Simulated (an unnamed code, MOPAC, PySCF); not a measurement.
Pair of molecules: C2H2 (SMILES C#C) (first 4 atoms) with C2H2 (SMILES C#C); geometry from B3LYP-D3(BJ)/def2-TZVP, rigid monomers moved along the line of their centres of mass till H4···C6 is 3.76 Å.
(charge 0, multiplicity 1):
```xyz
8

C      0.02740    -0.06385    -1.16162
C     -0.01756     0.00860     0.03286
H      0.06688    -0.12775    -2.22157
H     -0.05589     0.07137     1.09554
C     -0.36028     0.52319     4.88699
C      0.34372    -0.44140     4.80275
H     -0.98483     1.37988     4.96568
H      0.96836    -1.29840     4.72773
```

Counterpoise-corrected where a basis set is named; no monomer relaxation. Rows marked so take none.

Frozen-core correlation. CBS: X⁻³ extrapolation of the correlation energy, Hartree–Fock from the larger set. Rows in 6-31G* carry no dispersion term and start afresh at each structure (6-31G* with six Cartesian d functions). The state that PM3, PM7 reach isn't checked; PM7 holds dispersion and hydrogen-bond terms.

The values were computed with the unnamed code (Gaussian basis) for Hartree–Fock, density functionals and correlated methods; MOPAC for PM3, PM7 (differences of heats of formation); PySCF for 6-31G* rows, the dispersion terms. Values without a source in brackets are computed.

| level | interaction energy (kcal/mol) |
|---|---|
| PM3 | -0.14 |
| PM7 | -0.36 |
| PBE/def2-TZVPPD | -0.57 |
| r2SCAN-D3(BJ)/def2-TZVPPD | -0.67 |
| B3LYP/6-31G* (no counterpoise) | -0.73 |
| PBE0/def2-TZVPPD | -0.56 |
| PBE0-D3(BJ)/def2-TZVPPD | -0.78 |
| M06-2X/6-31G* (no counterpoise) | ? |
| MP2/CBS(aug-cc-pVDZ, aug-cc-pVTZ) + ΔCCSD(T)/aug-cc-pVDZ | -0.66 |

### Question
Fill in the missing entries.

### Answer

- M06-2X/6-31G* (no counterpoise), interaction energy (kcal/mol): -0.87

The unnamed code is a quantum-chemistry and plane-wave program.
